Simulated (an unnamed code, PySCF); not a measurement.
Molecule: tris(ethenyl)silane, C$_{6}$H$_{10}$Si, charge 0, multiplicity 1. SMILES: C=C[SiH](C=C)C=C
Coordinates optimised at B3LYP-D3(BJ)/def2-TZVP (unnamed code):
```xyz
17

C     -1.5256     2.3949     0.1250
C     -0.6429     1.4756     0.5112
Si    -0.0870     0.0553    -0.5621
C     -0.5996    -1.5762     0.1842
C     -1.3534    -1.6954     1.2753
C      1.7681     0.0866    -0.7743
C      2.6007    -0.8016    -0.2341
H     -1.8255     3.2188     0.7648
H     -1.9889     2.3628    -0.8557
H     -0.2116     1.5690     1.5061
H     -0.7233     0.2302    -1.8945
H     -0.2689    -2.4905    -0.3054
H     -1.7233    -0.8275     1.8109
H     -1.6410    -2.6608     1.6793
H      2.1994     0.8938    -1.3636
H      3.6765    -0.7435    -0.3653
H      2.2407    -1.6289     0.3685
```
Charge 0, spin multiplicity 1.


Quantity: enthalpy of formation at 298 K (from the atomisation energy, B3LYP-D3(BJ)/def2-TZVP harmonic zero-point and thermal terms from PySCF, and the atoms' enthalpies of formation in the G2/97 table, which holds older values for B and Si; no spin-orbit terms, and no core term in the frozen-core levels), in kcal/mol. Correlated levels leave the core frozen unless marked. Open shells are spin-unrestricted. No spin-orbit coupling. No relativistic terms. The coupled-cluster limit lacks core correlation, which all-electron functionals hold. Basis-set limits of correlation are two-point, X^-3; Hartree-Fock from the larger set.

| level | program | enthalpy of formation at 298 K (kcal/mol) |
|---|---|---|
| HF/6-31G | unnamed code | 542.8 |

**Question.** What does CCSD(T)/CBS(cc-pV(T+d)Z,cc-pV(Q+d)Z) (unnamed code) give?

**Answer.** 51.4 kcal/mol, so HF/6-31G differs from it by 491.4 kcal/mol.
